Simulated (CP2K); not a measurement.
# C2H3FO (acetyl fluoride) at GFN2-xTB

Aim: the energy change on altering one bond length of C2H3FO (acetyl fluoride) at GFN2-xTB, from 2 runs. 

The results are computed with CP2K 2026.2.

3 further runs of the same task are left out: 3 set aside as unsound or not needed.

## (1) The structure to begin with

C2H3FO: 7 atoms, total charge 0, spin state singlet. As SMILES, `CC(=O)F`. The coordinates come from a PBE0-D4/def2-TZVP relaxation.

Bond lengths: C1–C2 1.488 Å, C2–O3 1.179 Å, C2–F4 1.351 Å, C1–H5 1.087 Å, C1–H6 1.092 Å, C1–H7 1.092 Å. Angles: C1–C2–O3 129.2°, C1–C2–F4 110.5°, O3–C2–F4 120.2°, C2–C1–H5 109.9°, C2–C1–H6 109.4°, C2–C1–H7 109.4°, H5–C1–H6 110.4°, H5–C1–H7 110.4°, H6–C1–H7 107.3°.

## (2) The energy at GFN2-xTB

Contents of mol.inp:

```
&GLOBAL
 PROJECT mol
 RUN_TYPE ENERGY
 PRINT_LEVEL MEDIUM
&END GLOBAL

&FORCE_EVAL
 METHOD QS
 &DFT
  &QS
   METHOD XTB
   EPS_DEFAULT 1.0E-10
   &XTB
    GFN_TYPE TBLITE
    &TBLITE
     METHOD GFN2
    &END TBLITE
    CHECK_ATOMIC_CHARGES F
   &END XTB
  &END QS
  &POISSON
   PERIODIC NONE
   POISSON_SOLVER ANALYTIC
  &END POISSON
  &SCF
   SCF_GUESS ATOMIC
   EPS_SCF 1.0E-06
   MAX_SCF 150
   ADDED_MOS 4
   &DIAGONALIZATION
    ALGORITHM STANDARD
   &END DIAGONALIZATION
   &MIXING
    METHOD DIRECT_P_MIXING
    ALPHA 0.4
   &END MIXING
   &SMEAR ON
    METHOD FERMI_DIRAC
    ELECTRONIC_TEMPERATURE [K] 300
   &END SMEAR
  &END SCF
  &PRINT
   &MOMENTS
    PERIODIC F
    REFERENCE COM
    MAX_MOMENT 1
   &END MOMENTS
   &MO ON
    ENERGIES T
    OCCUPATION_NUMBERS T
    NDIGITS 6
    &EACH
     QS_SCF 0
    &END EACH
    ADD_LAST NUMERIC
   &END MO
   &HIRSHFELD OFF
   &END HIRSHFELD
  &END PRINT
 &END DFT
 &SUBSYS
  &CELL
   ABC 15 13.7 15.2
   PERIODIC NONE
  &END CELL
  &COORD
   C      0.485310     0.015050     0.443640
   C     -0.694890    -0.034350    -0.460580
   O     -1.835410    -0.165690    -0.191770
   F     -0.310690     0.097630    -1.749400
   H      0.165320    -0.091900     1.476660
   H      1.180650    -0.783140     0.176830
   H      1.009710     0.962410     0.304610
  &END COORD
  &TOPOLOGY
   &CENTER_COORDINATES
   &END CENTER_COORDINATES
  &END TOPOLOGY
 &END SUBSYS
&END FORCE_EVAL
```

The run is started by

```sh
$ OMP_NUM_THREADS=1 cp2k.psmp -i mol.inp > mol.out 2>&1
```

Standard output:

```text
CP2K| version string:                                       CP2K version 2026.2
[...]
 GLOBAL| Method name                                                        CP2K
[...]
 GLOBAL| Run type                                                         ENERGY
[...]
                             - Atoms:                                          7
[...]
                             - Spherical basis functions:                     19
[...]
 Number of electrons:                                                         24
[...]
  *** SCF run converged in    14 steps ***
[...]
  Fermi energy:                                                -0.30589311248127
[...]
 TB_DIPOLE| Moment [Debye]          2.47094909       0.11900794       1.67939464
 TB_DIPOLE| Derivative [a.u.]       0.00000000       0.00000000       0.00000000
[...]
 ENERGY| Total FORCE_EVAL ( QS ) energy [hartree]            -14.606494368401105
[...]
```

Wall time 0.3 s (1 thread of Arm Neoverse V1, shared host).

## (3) The distorted shape, same level

Contents of calc.inp:

```
&GLOBAL
  PROJECT_NAME calc
  RUN_TYPE ENERGY
  PRINT_LEVEL MEDIUM
&END GLOBAL

&FORCE_EVAL
  METHOD QS
  &DFT
    &QS
      METHOD XTB
      EPS_DEFAULT 1.0E-10
      &XTB
        GFN_TYPE TBLITE
        &TBLITE
          METHOD GFN2
        &END TBLITE
        CHECK_ATOMIC_CHARGES F
      &END XTB
    &END QS
    &POISSON
      PERIODIC NONE
      POISSON_SOLVER ANALYTIC
    &END POISSON
    # self-consistent field
    &SCF
      SCF_GUESS ATOMIC
      EPS_SCF 1.0E-06
      MAX_SCF 150
      ADDED_MOS 4
      &DIAGONALIZATION
        ALGORITHM STANDARD
      &END DIAGONALIZATION
      &MIXING
        METHOD DIRECT_P_MIXING
        ALPHA 0.4
      &END MIXING
      &SMEAR ON
        METHOD FERMI_DIRAC
        ELECTRONIC_TEMPERATURE [K] 300
      &END SMEAR
    &END SCF
    &PRINT
      &MOMENTS
        PERIODIC F
        REFERENCE COM
        MAX_MOMENT 1
      &END MOMENTS
      &MO ON
        ENERGIES T
        OCCUPATION_NUMBERS T
        NDIGITS 6
        &EACH
          QS_SCF 0
        &END EACH
        ADD_LAST NUMERIC
      &END MO
      &HIRSHFELD OFF
      &END HIRSHFELD
    &END PRINT
  &END DFT
  &SUBSYS
    &CELL
      ABC 15.2 14 15.2
      PERIODIC NONE
    &END CELL
    &COORD
      C      0.276708     0.254507     0.523683
      C     -0.903492     0.205107    -0.380537
      O     -2.044012     0.073767    -0.111727
      F     -0.519292     0.337087    -1.669357
      H     -0.043282     0.147557     1.556703
      H      1.180650    -0.783140     0.176830
      H      0.801108     1.201867     0.384653
    &END COORD
    &TOPOLOGY
      &CENTER_COORDINATES
      &END CENTER_COORDINATES
    &END TOPOLOGY
  &END SUBSYS
&END FORCE_EVAL
```

The run is started by

```sh
$ OMP_NUM_THREADS=1 cp2k.psmp -i calc.inp -o calc.out
```

Standard output:

```text
CP2K| version string:                                       CP2K version 2026.2
[...]
 GLOBAL| Method name                                                        CP2K
[...]
 GLOBAL| Run type                                                         ENERGY
[...]
                             - Atoms:                                          7
[...]
                             - Spherical basis functions:                     19
[...]
 Number of electrons:                                                         24
[...]
  *** SCF run converged in    14 steps ***
[...]
  Fermi energy:                                                -0.31296946414599
[...]
 TB_DIPOLE| Moment [Debye]          2.44342480       0.14879623       1.69506496
 TB_DIPOLE| Derivative [a.u.]       0.00000000       0.00000000       0.00000000
[...]
 ENERGY| Total FORCE_EVAL ( QS ) energy [hartree]            -14.571622031101809
[...]
```

Wall time 0.3 s (1 thread of Arm Neoverse V1, shared host).

## (4) Summary of results

Level: GFN2-xTB.

| quantity | value |
| --- | --- |
| first shape: total energy | -14.60649 Eh |
| first shape: dipole moment (from atomic charges alone) | 2.99 D |
| first shape: HOMO energy | -12.55 eV |
| first shape: LUMO energy | -7.43 eV |
| first shape: HOMO–LUMO gap | 5.13 eV |
| first shape: dispersion energy | -5.92 kJ/mol |
| distorted shape: total energy | -14.57162 Eh |
| distorted shape: dipole moment (from atomic charges alone) | 2.98 D |
| distorted shape: HOMO energy | -12.54 eV |
| distorted shape: LUMO energy | -7.62 eV |
| distorted shape: HOMO–LUMO gap | 4.92 eV |
| distorted shape: dispersion energy | -6.46 kJ/mol |
| energy change with the C1–H6 bond stretched from 1.092 to 1.419 Å | 0.949 eV |

In words: With the C1–H6 bond stretched from 1.092 to 1.419 Å the energy rises by 0.95 eV (91.6 kJ/mol). The first shape isn't relaxed at this level, so the change isn't measured from a minimum. The dipole (first shape) comes from point charges on the atoms alone, without atomic dipoles, so it is partial. The dipole (distorted shape) comes from point charges on the atoms alone, without atomic dipoles, so it is partial.
